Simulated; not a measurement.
Cartesian coordinates (Å):
SMILES: N#[C]
```xyz
2

C      0.5801     0.0000     0.0000
N     -0.5801     0.0000     0.0000
```
Charge 0, spin multiplicity 2.

Computed with frozen-core CCSD(T)/def2-TZVPP // PBE0-D3(BJ)/def2-TZVP run with an electronic-structure code. The unrestricted Hartree–Fock reference is strongly spin-contaminated (⟨S²⟩ = 1.11, well above the value of a pure doublet), and the correlation energies and T1 diagnostic rest on it.

```json
{
 "HF energy": "-92.23908 Ha",
 "MP2 correlation energy": "-0.27538 Ha"
}
```

Q: Estimate the CCSD correlation energy, the (T) correction, the total energy and the T1 diagnostic.

A: 
The CCSD correlation energy is -0.31082 Ha, the (T) correction is -0.01799 Ha and the CCSD(T) total energy is -92.56789 Ha. The T1 diagnostic is 0.086.
